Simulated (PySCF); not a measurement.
Cost against size for one kind of job: PySCF, GIAO PBE0/pcSseg-1 NMR shielding, non-relativistic, gas phase; work: shieldings, ring-centre shieldings, charges and field gradients. Hardware: one thread, Arm Neoverse V1, no GPU, shared host. Times come from a shared host and carry two figures at best.

```tsv
species (SMILES)	atoms	electrons	basis functions	SCF cycles	wall time
C=COc1ccccc1	17	64	193	14	32 s
C/C=C/P1CCSCC1	22	86	232	14	50 s
C=C[C@@H]1[C@H](CC)C[P@@H]1=S	22	86	232	14	52 s
CCC[P@](=O)([O-])c1ccoc1	21	92	244	15	58 s
CCP1CC[C@H](C)[C@@H]1C	26	80	245	13	?
C=[P@@]1(C)CCC[C@H]1CC	26	80	245	13	61 s
```

Task: Estimate the withheld figures.

Result: `CCP1CC[C@H](C)[C@@H]1C`: 66 s.

---

Cost against size for one kind of job: delta-SCF UKS SCAN, pcX-2 on the ionised atom, pcseg-1 elsewhere, spin-free X2C (PySCF 2.14.0). Hardware: an x86-64 server with one thread, shared host. Other jobs ran on the host; a repeat could differ by tens of per cent or more.

| species (SMILES) | atoms | electrons | basis functions | SCF cycles | core holes | wall time |
| --- | --- | --- | --- | --- | --- | --- |
| CN[SiH3] | 10 | 34 | 123 | 55 | 4 | 12 s |
| B1C=CC=C1 | 10 | 34 | 126 | 64 | 3 | ? |
| Brc1ccccc1 | 12 | 76 | 167 | 90 | 4 | 64 s |
| O1[SiH2]O[SiH2]O[SiH2]1 | 12 | 72 | 168 | 47 | 3 | 30 s |
| [CH3][Ge]([CH3])([CH3])[Br] | 14 | 94 | 172 | 17 | 1 | 6.6 s |

Question: Estimate the withheld figures.

Answer: `B1C=CC=C1`: 12 s.

Question: Which species took longest, and how many times the shortest run?

Answer: `Brc1ccccc1`, at 64 s: about 9.7 times the shortest (6.6 s).

---

Cost against size for one kind of job: GIAO PBE0/pcSseg-1 NMR shielding, non-relativistic, gas phase (PySCF); work: shieldings, ring-centre shieldings, charges and field gradients. Hardware: an Arm Neoverse V1 with one thread (shared host). Other jobs ran on the host; a repeat could differ by tens of per cent or more.

```
species (SMILES)  atoms  electrons  basis functions  SCF cycles  wall time
       C[c+]1cc1      9         28               93          10      3.8 s
       CCc1cccs1     15         60              166          14       29 s
       CCc1ccsc1     15         60              166          14          ?
 C#C[C@@H]1CCSC1     15         60              166          14       19 s
  C1CCC2(C1)CCC2     22         62              206          12          ?
```

Q: Estimate the withheld figures.

A: `CCc1ccsc1`: 20 s; `C1CCC2(C1)CCC2`: 33 s.

Q: With all rows, how does the wall time grow with the number of basis functions N?

A: A straight line through log(time) against log(N) has slope 2.8 between N = 93 and 206, and the rows scatter about it by a factor of about 1.2 (standard error of the fit). This is a fit to these rows, whose iteration counts differ, not the method's formal scaling.
